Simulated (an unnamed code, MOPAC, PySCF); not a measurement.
Pair of molecules: H2O (SMILES O) (first 3 atoms) with ClF (SMILES FCl); geometry from B3LYP-D3(BJ)/def2-TZVP.
(charge 0, multiplicity 1):
| atom | x (Å) | y (Å) | z (Å) |
|---|---|---|---|
| O | -0.3291 | 0.4642 | 0.0271 |
| H | -0.7149 | -0.3333 | -0.3545 |
| H | 0.5468 | 0.5502 | -0.3677 |
| F | 0.3884 | -0.5025 | 3.9660 |
| Cl | 0.0851 | -0.0926 | 2.3757 |

Monomers are frozen at their geometry in the pair; levels with a basis set take the counterpoise correction.

Cores are frozen in the correlated methods. The state that PM6 reach isn't checked.

Run with the unnamed code with Gaussian orbitals; MOPAC for PM6 (differences of heats of formation); PySCF for the dispersion terms.

One of these levels gives -290.9 meV for the interaction energy. Name it.
A. B3LYP-D4/def2-TZVPPD
B. B3LYP/def2-TZVPPD
C. CCSD/aug-cc-pV(T+d)Z
D. PM6

A, B3LYP-D4/def2-TZVPPD. The others give -163.4 (PM6), -248.7 (B3LYP/def2-TZVPPD), -178.9 (CCSD/aug-cc-pV(T+d)Z)
